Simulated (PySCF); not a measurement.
PySCF input:

```python
from pyscf import gto, scf, dft

mol = gto.M(
    atom='''
    C     1.27969120    0.01799503    0.11674447
    C    -0.04641183    0.35484800   -0.12605693
    H     1.56535525   -0.96544945    0.48118818
    H     2.07649718    0.73303796   -0.05175505
    H    -0.18059473    1.38076163   -0.49050458
    C    -1.23602420   -0.35185707    0.00185736
    H    -1.25850655   -1.38060421    0.35222871
    H    -2.18628219    0.10633833   -0.24642669
    ''',
    basis='def2-tzvpd',
    charge=-1,
    spin=0,
    verbose=4,
)

mf = dft.RKS(mol, xc='m062x').density_fit(auxbasis='def2-universal-jkfit')
mf.grids.level = 4
mf.conv_tol = 1e-9
mf.max_cycle = 100
mf.max_memory = 1500
mf.kernel()
if not mf.converged:
    mf = mf.newton()
    mf.kernel(mf.make_rdm1())
mf.analyze()
```

### Question
Which total energy does the run end on?

### Answer
-117.25094 Eh (M06-2X/def2-TZVPD).
